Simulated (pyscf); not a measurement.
PySCF, gas phase, ωB97X-D3(BJ)/def2-SVP geometries.

Task: `[OH][Hf]([OH])([F])[F]` -> `[OH2]` + `[O]=[Hf]([F])[F]`
Surface: singlet. Broken: Hf–O, H–O. Formed: H–O. Give ΔE‡ and ΔE from ωB97M-D3(BJ)/def2-TZVP, relative to the reactant's lowest minimum found.

Result: ΔE‡ = 229.2 kJ/mol, ΔE = +365.9 kJ/mol. Zero-point energy shifts the barrier by -5.5 kJ/mol. It is an elimination, with an imaginary mode of 1057i cm⁻¹. On the product side the descent ends in an adduct with a Hf–O contact, 165.5 kJ/mol under the separated species and 19.7 kJ/mol under the saddle at ωB97X-D3(BJ)/def2-TZVP. At ωB97M-D3(BJ) the saddle lies under the separated products, which points to a path from their complex (located at ωB97X-D3(BJ) alone), and parting the products costs more than the saddle. What is counted as broken (Hf–O) persists as a longer contact in the product adduct; parting that adduct is a step of its own. At the saddle there is also a short H–Hf contact that neither side keeps. One saddle was located; it need not be the lowest between these sides. Elements past Kr carry the def2 core potentials, without spin-orbit coupling.
